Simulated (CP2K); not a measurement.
# BH5O (SMILES [H]B([H])([H])<-O) at PM6

What is the energy difference between two shapes of BH5O at PM6? 

The results are computed with CP2K 2026.2.

### 1 Starting point

The species is BH5O (7 atoms), meant as a singlet with charge 0. SMILES: `[H]B([H])([H])<-O`. The shape is that of a GFN2-xTB optimisation.

Bond lengths: B1–O2 1.700 Å, O2–H3 0.963 Å, O2–H4 0.962 Å, B1–H5 1.182 Å, B1–H6 1.191 Å, B1–H7 1.182 Å. Angles: B1–O2–H3 102.2°, B1–O2–H4 102.2°, O2–B1–H5 103.7°, O2–B1–H6 104.3°, O2–B1–H7 103.7°, H3–O2–H4 109.6°, H5–B1–H6 114.2°, H5–B1–H7 114.8°, H6–B1–H7 114.2°.

### 2 A single-point energy at PM6

calc.inp

```
&GLOBAL
 PROJECT calc
 RUN_TYPE ENERGY
 PRINT_LEVEL MEDIUM
&END GLOBAL
&FORCE_EVAL
 METHOD Quickstep
 &DFT
  &QS
   METHOD PM6
   EPS_DEFAULT 1.0E-10
   &SE
    &COULOMB
     CUTOFF [angstrom] 50
     RC_RANGE [angstrom] 0
    &END COULOMB
    &EXCHANGE
     CUTOFF [angstrom] 50
     RC_RANGE [angstrom] 0
    &END EXCHANGE
   &END SE
  &END QS
  &POISSON
   PERIODIC NONE
   POISSON_SOLVER ANALYTIC
  &END POISSON
  &SCF
   SCF_GUESS ATOMIC
   EPS_SCF 1.0E-06
   MAX_SCF 80
   ADDED_MOS 4
   &DIAGONALIZATION
    ALGORITHM STANDARD
   &END DIAGONALIZATION
   &MIXING
    METHOD DIRECT_P_MIXING
    ALPHA 0.4
   &END MIXING
  &END SCF
  &PRINT
   &MOMENTS
    PERIODIC F
    REFERENCE COM
    MAX_MOMENT 1
   &END MOMENTS
   &MO ON
    ENERGIES T
    OCCUPATION_NUMBERS T
    NDIGITS 6
    &EACH
     QS_SCF 0
    &END EACH
    ADD_LAST NUMERIC
   &END MO
   &HIRSHFELD OFF
   &END HIRSHFELD
  &END PRINT
 &END DFT
 &SUBSYS
  &CELL
   ABC 14 14 14.2
   PERIODIC NONE
  &END CELL
  &COORD
   SCALED T
   B    0.49148357   0.50057357   0.44295845
   O    0.49384214   0.49807714   0.56265000
   H    0.42692214   0.49836571   0.57826690
   H    0.52137786   0.55918786   0.57772394
   H    0.57307786   0.50365643   0.42173310
   H    0.44776500   0.57114643   0.42455704
   H    0.45201714   0.42885357   0.42255493
  &END COORD
 &END SUBSYS
&END FORCE_EVAL
```

On the command line:

```
OMP_NUM_THREADS=1 cp2k.psmp -i calc.inp > calc.out 2>&1
```

What it wrote:

```text
CP2K| version string:                                       CP2K version 2026.2
[...]
 GLOBAL| Method name                                                        CP2K
[...]
 GLOBAL| Run type                                                         ENERGY
[...]
                             - Atoms:                                          7
[...]
                             - Spherical basis functions:                     13
[...]
 Number of electrons:                                                         14
[...]
     1 P_Mix/Diag. 0.40E+00    0.0     0.79630126       -11.7732798519 -1.18E+01
[...]
    16 DIIS/Diag.  0.12E-06    0.0     0.00000045       -15.2394936193 -1.93E-11
  *** SCF run converged in    16 steps ***
  Core-core repulsion energy [eV]:                            520.51583892567726
  Core Hamiltonian energy [eV]:                              -665.29943168429600
  Two-electron integral energy [eV]:                         -539.80823578891341
  Electronic energy [eV]:                                    -935.20354957875259
  Total energy [eV]:                                         -414.68771065307544
  Atomic reference energy [eV]:                               412.66270485918523
  Heat of formation [kcal/mol]:                               -46.69774666973223
[...]
 SE_DIPOLE| Moment [Debye]          0.95477651      -1.51947897      -3.95110599
 SE_DIPOLE| Derivative [a.u.]       0.00000000       0.00000000       0.00000000
 ENERGY| Total FORCE_EVAL ( QS ) energy [hartree]            -15.239493619254532
[...]
```

Wall time 1.1 s (1 thread of Intel Xeon Platinum 8259CL at 2.50GHz (Skylake/Cascade Lake), shared host); peak memory 0.19 GiB.

### 3 The distorted shape

molecule.inp

```
&FORCE_EVAL
    METHOD QUICKSTEP
    &DFT
        CHARGE 0
        MULTIPLICITY 1
        &QS
            METHOD PM6
            EPS_DEFAULT 1.0E-10
            &SE
                &COULOMB
                    CUTOFF [angstrom] 50
                    RC_RANGE [angstrom] 0
                &END COULOMB
                &EXCHANGE
                    CUTOFF [angstrom] 50
                    RC_RANGE [angstrom] 0
                &END EXCHANGE
            &END SE
        &END QS
        &POISSON
            PERIODIC NONE
            POISSON_SOLVER ANALYTIC
        &END POISSON
        &SCF
            SCF_GUESS ATOMIC
            EPS_SCF 1.0E-06
            MAX_SCF 80
            ADDED_MOS 4
            &DIAGONALIZATION
                ALGORITHM STANDARD
            &END DIAGONALIZATION
            &MIXING
                METHOD DIRECT_P_MIXING
                ALPHA 0.4
            &END MIXING
        &END SCF
        &PRINT
            &MOMENTS
                PERIODIC F
                REFERENCE COM
                MAX_MOMENT 1
            &END MOMENTS
            &MO ON
                ENERGIES T
                OCCUPATION_NUMBERS T
                NDIGITS 6
                &EACH
                    QS_SCF 0
                &END EACH
                ADD_LAST NUMERIC
            &END MO
            &HIRSHFELD OFF
            &END HIRSHFELD
        &END PRINT
    &END DFT
    &SUBSYS
        &CELL
            ABC [angstrom] 14 14 14.2
            PERIODIC NONE
        &END CELL
        &COORD
            SCALED T
            B    0.49109650   0.49733193   0.44246982
            O    0.49340707   0.49574493   0.56361349
            H    0.42869007   0.49689893   0.57716489
            H    0.52250621   0.55600836   0.57877384
            H    0.57130993   0.50520293   0.42122616
            H    0.44866257   0.57012536   0.42266651
            H    0.45279314   0.42987464   0.42188215
        &END COORD
    &END SUBSYS
&END FORCE_EVAL
&GLOBAL
    PROJECT molecule
    RUN_TYPE ENERGY
    PRINT_LEVEL MEDIUM
&END GLOBAL
```

On the command line:

```
OMP_NUM_THREADS=1 cp2k.psmp molecule.inp > molecule.out
```

What it wrote:

```text
CP2K| version string:                                       CP2K version 2026.2
[...]
 GLOBAL| Method name                                                        CP2K
[...]
 GLOBAL| Run type                                                         ENERGY
[...]
                             - Atoms:                                          7
[...]
                             - Spherical basis functions:                     13
[...]
 Number of electrons:                                                         14
[...]
     1 P_Mix/Diag. 0.40E+00    0.0     0.79836952       -11.7321762557 -1.17E+01
[...]
    16 DIIS/Diag.  0.26E-06    0.0     0.00000059       -15.2336183227 -2.96E-11
  *** SCF run converged in    16 steps ***
  Core-core repulsion energy [eV]:                            522.06809350167373
  Core Hamiltonian energy [eV]:                              -666.28140227955271
  Two-electron integral energy [eV]:                         -540.62905385324507
  Electronic energy [eV]:                                    -936.59592920617536
  Total energy [eV]:                                         -414.52783570450151
  Atomic reference energy [eV]:                               412.66270485918523
  Heat of formation [kcal/mol]:                               -43.01094247891638
[...]
 SE_DIPOLE| Moment [Debye]          0.85500054      -1.58487592      -3.87045806
 SE_DIPOLE| Derivative [a.u.]       0.00000000       0.00000000       0.00000000
 ENERGY| Total FORCE_EVAL ( QS ) energy [hartree]            -15.233618322745663
[...]
```

It took 1.1 s on 1 thread of Intel Xeon Platinum 8259CL at 2.50GHz (Skylake/Cascade Lake), shared host; peak memory 0.19 GiB.

### 4 Summary of results

Level: PM6.

| quantity | value |
| --- | --- |
| first shape: total energy | -15.23949 Eh |
| first shape: dipole moment | 4.34 D |
| first shape: HOMO energy | -10.81 eV |
| first shape: LUMO energy | 0.77 eV |
| first shape: HOMO–LUMO gap | 11.58 eV |
| first shape: heat of formation | -46.7 kcal/mol |
| distorted shape: total energy | -15.23362 Eh |
| distorted shape: dipole moment | 4.27 D |
| distorted shape: HOMO energy | -10.63 eV |
| distorted shape: LUMO energy | 0.74 eV |
| distorted shape: HOMO–LUMO gap | 11.37 eV |
| distorted shape: heat of formation | -43.0 kcal/mol |
| energy change with the atoms displaced | 0.160 eV |

**Reading.** With the atoms displaced the energy rises by 0.16 eV (15.4 kJ/mol). The first shape isn't relaxed at this level, so the change isn't measured from a minimum.
